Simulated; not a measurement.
The same path of BClFH + H2 (6 atoms, charge 0, multiplicity 1) was run 3 times with different band settings. Lost on the way: B1–F2, H5–H6. Made: B1–H5, F2–H6.

The calculation used an electronic-structure code, RKS B3LYP-D4/def2-SVP.

Relaxed end points:

```xyz
6
Properties=species:S:1:pos:R:3
B -0.014 0.512 -0.037
F -0.073 0.878 1.224
H 1.047 0.313 -0.560
Cl -1.508 0.336 -0.939
H -0.372 -2.391 0.811
H 0.000 -2.153 1.431
```

```xyz
6
Properties=species:S:1:pos:R:3
B 0.105 -0.577 -0.311
F 0.103 -0.346 1.783
H 0.967 0.227 -0.521
Cl -1.590 -0.006 -0.490
H 0.275 -1.763 -0.302
H -0.782 -0.040 1.769
```

Common settings: spring 5.0 eV/Å²; optimiser quadratic models (default); start path through a guess of the saddle point; iteration limit 60; end points relaxed.

| run | movable images | climbing image | force threshold |
| --- | --- | --- | --- |
| 1 | 5 | yes | 0.05 eV/Å |
| 2 | 5 | yes | 0.2 eV/Å |
| 3 | 8 | no | 0.05 eV/Å |

Q: What does each run give, and how far can it be trusted?

A: Run 1: converged after 14 iterations, highest image 2.001 eV above the first end. Neighbouring images differ by up to 1.5 eV, so the band resolves the path poorly. A vibrational analysis at the climbing image gives one clearly imaginary mode, 1204i cm⁻¹: a first-order saddle point.
Run 2: converged after 10 iterations, highest image 2.001 eV above the first end. The threshold of 0.2 eV/Å is loose, so the images may lie well off the minimum-energy path. Neighbouring images differ by up to 1.5 eV, so the band resolves the path poorly. Another band between the same ends (5 images) ends at a top of the same energy, where a vibrational analysis finds 1 clearly imaginary mode.
Run 3: converged after 31 iterations, highest image 1.972 eV above the first end. Neighbouring images differ by up to 1.2 eV, so the band resolves the path poorly. No image climbed, so the highest image needn't sit at the top of the path.
The orbitals stay closed-shell, which can raise the energy where a bond breaks towards radicals; this wasn't checked here.

Wall time of the runs: B3LYP-D4/def2-SVP vibrational analysis, 20 s; B3LYP-D4/def2-SVP relaxation (2 runs, 6 atoms), 19 to 34 s each; B3LYP-D4/def2-SVP path search (3 runs, 6 atoms), 44 s to 3.2 min each. They ran on one thread of Intel Xeon 6975P-C (Granite Rapids). Launch command: `dft run input.yaml --threads 1 --pin off --max-ram 2048MiB --backend cpu --events-out ev --progress --plain --runs-dir out`. The times give a sense of scale, and aren't a controlled comparison. The hosts were shared, and the program was a development build.
